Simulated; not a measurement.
The input, for the program:

```yaml
crystal:
  periodic: [false, false, false]
  atoms:
    - {symbol: Si, position_ang: [0.000000, -0.114099, 1.572666]}
    - {symbol: Cl, position_ang: [0.000000, 0.050580, -1.296612]}
    - {symbol: H, position_ang: [0.000000, 1.400193, 1.785492]}
basis:
  gaussian: {orbitals: cc-pVTZ}
magnetization: {spin_polarized: true, initial_magnetization: 0}
hamiltonian: {xc: {name: PBE}}
correlation: {method: rpa, electrons: outside_noble_gas}
```

```sh
$ dft run in.yaml --threads 1 --pin off --events-out ev --progress --plain --max-ram 2816MiB --backend cpu
```

The program prints:

```
480 factors; integrals over basis functions are off by at most 1.2e-3 eV
mean field evaluation 1: about -20403.7831 eV, gradient 1.7e1 eV
mean field evaluation 2: about -20403.7805 eV, gradient 1.7e1 eV
mean field evaluation 4: about -20405.9338 eV, gradient 4.6e0 eV
mean field evaluation 8: about -20406.1764 eV, gradient 1.0e-1 eV
mean field evaluation 16: about -20406.1755 eV, gradient 1.4e-5 eV
mean field evaluation 32: about -20400.6796 eV, gradient 2.8e-2 eV
mean field evaluation 64: about -20401.0796 eV, gradient 2.6e0 eV
mean field evaluation 96: about -20406.0529 eV, gradient 3.5e0 eV
mean field evaluation 128: about -20387.1200 eV, gradient 2.5e1 eV
mean field -20406.17545498 eV, -749.9131161679 hartree, gradient 2.8e-6 eV, S^2 0.000000; 9 other end points of the search recorded, 0 dependent functions left out
10 core orbitals not correlated: weight in the atoms' cores, before any rotation towards them, 1.000 or more for the frozen orbitals, at most 0.000 for the correlated occupied ones
reference -20379.70840457 eV, -748.9404700056 hartree; 6, 6 occupied and 66, 66 virtual orbitals, 480 factors
Total energy: -20394.12596817 eV, -749.4703056953 hartree
```

Ran on 1 thread of AMD EPYC 7R13, shared host: 8 s wall, 0.21 GiB peak host memory.
